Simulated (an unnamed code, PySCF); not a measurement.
System: C2H5S, charge 0, multiplicity 2. It need not be the lowest isomer of its formula. 
Geometry from a B3LYP-D3(BJ)/def2-TZVP (unnamed code) optimisation:
```xyz
8

C      1.5958     0.6074    -0.0030
C      0.1494     0.8660     0.0027
S     -0.7734    -0.7671    -0.0002
H     -2.0115    -0.2398     0.0057
H     -0.1607     1.4049     0.8964
H     -0.1666     1.4113    -0.8851
H      2.1242     0.4253     0.9220
H      2.1181     0.4320    -0.9328
```
Charge 0, spin multiplicity 2.

Total electronic energies in hartree. Valence correlation only, unless marked. Open shells are spin-unrestricted. Spin-orbit coupling is left out. Non-relativistic. Basis-set limits of correlation are two-point, X^-3; Hartree-Fock from the larger set. The bracket is a focal-point correction in the basis named.

| level | program | energy (Eh) |
|---|---|---|
| HF/6-31G | unnamed code | -476.03829 |
| HF/6-31G* | unnamed code | -476.10313 |
| HF/def2-TZVPD | PySCF | -476.16815 |
| HF-D3(BJ)/def2-TZVPD | PySCF + dftd3 | -476.21191 |
| RI-HF/aug-cc-pV(T+d)Z | unnamed code | -476.17568 |
| M06-L/def2-TZVPD | PySCF | -477.36655 |
| B3LYP-D4/def2-TZVPD | unnamed code + dftd4 | -477.41775 |
| PBE0/def2-TZVP | unnamed code | [?] |
| BHLYP-D3(BJ)/def2-TZVPD | unnamed code + dftd3 | -477.34067 |
| MN15/def2-TZVPD | PySCF | -477.16511 |
| HSE06-D3(BJ)/def2-TZVPD | unnamed code + dftd3 | -477.13876 |
| CAM-B3LYP-D3(BJ)/def2-TZVPD | unnamed code + dftd3 | -477.35168 |
| wB97X-V/def2-TZVPD | unnamed code | -477.29911 |
| B2GP-PLYP-D3(BJ)/def2-TZVPD | unnamed code + dftd3 | -477.11656 |
| B2GP-PLYP/def2-TZVPD | unnamed code | -477.11336 |
| B2PLYP-D3(BJ)/def2-TZVPD | unnamed code + dftd3 | -477.17976 |
| B2PLYP-D4/def2-TZVPD | unnamed code + dftd4 | -477.17884 |
| RPA@PBE/cc-pV(T+d)Z | unnamed code | -477.01542 |
| RI-MP2/cc-pV(Q+d)Z | unnamed code | -476.71738 |
| CCSD/6-31G | unnamed code | -476.29207 |
| CCSD(T)/6-31G* | unnamed code | -476.51584 |
| CCSD(T)/cc-pV(T+d)Z | unnamed code | -476.73996 |
| RI-MP2/CBS(cc-pV(T+d)Z,cc-pV(Q+d)Z)+[CCSD(T)-MP2]/cc-pV(T+d)Z | unnamed code | -476.8108 |

### Question
Some entries are withheld; supply them.

### Answer

- PBE0/def2-TZVP, energy (Eh): -477.14671
